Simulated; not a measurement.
Input file for the program: R-CCSD(T)/aug-cc-pV(D+d)Z on SO2 (SMILES O=S=O). Files ending in .json are basis or fitting sets from the Basis Set Exchange.

Input:
```yaml
crystal:
  periodic: [false, false, false]
  atoms:
    - {symbol: O, position_ang: [1.09761530, 0.96675209, 0.72807596]}
    - {symbol: S, position_ang: [0.47023651, 0.35730536, -0.41449356]}
    - {symbol: O, position_ang: [-0.91787710, -0.00945617, -0.32984835]}
basis:
  gaussian:
    orbitals: aug-cc-pV_D+d_Z.json
magnetization: {spin_polarized: false}
correlation: {method: ccsd_t, electrons: outside_noble_gas}
scf: {lower_state_search: off}
```

The head of its log:

```
WARN dft: RAYON_NUM_THREADS=2 ignored (pool sized by the plan → 2); use --threads N
Functional definition: HF
these checks for a lower state are left out or cut short: stability, starts, cluster_reference, orbital_swaps, neighbouring_geometries, increment
integrals: 0.06 GiB planned
749 factors; integrals over basis functions are off by at most 4.1e-4 eV
mean field: 0.14 GiB planned
mean field evaluation 1: about -14887.2506 eV, gradient 4.5e1 eV
mean field evaluation 2: about -14887.2515 eV, gradient 4.5e1 eV
mean field evaluation 4: about -14891.0229 eV, gradient 2.8e0 eV
mean field evaluation 8: about -14891.0500 eV, gradient 2.8e-4 eV
mean field -14891.05001424 eV, -547.2359945071 hartree, gradient 2.9e-6 eV, S^2 0.000000; 0 other end points of the search recorded, 0 dependent functions left out
7 core orbitals not correlated
reference -14891.05001424 eV, -547.2359945071 hartree; 9, 9 occupied and 62, 62 virtual orbitals, 749 factors
```

Task: Predict the final total energy.

Result: -547.8132 hartree (reference determinant -547.2360, T1 diagnostic 0.022).
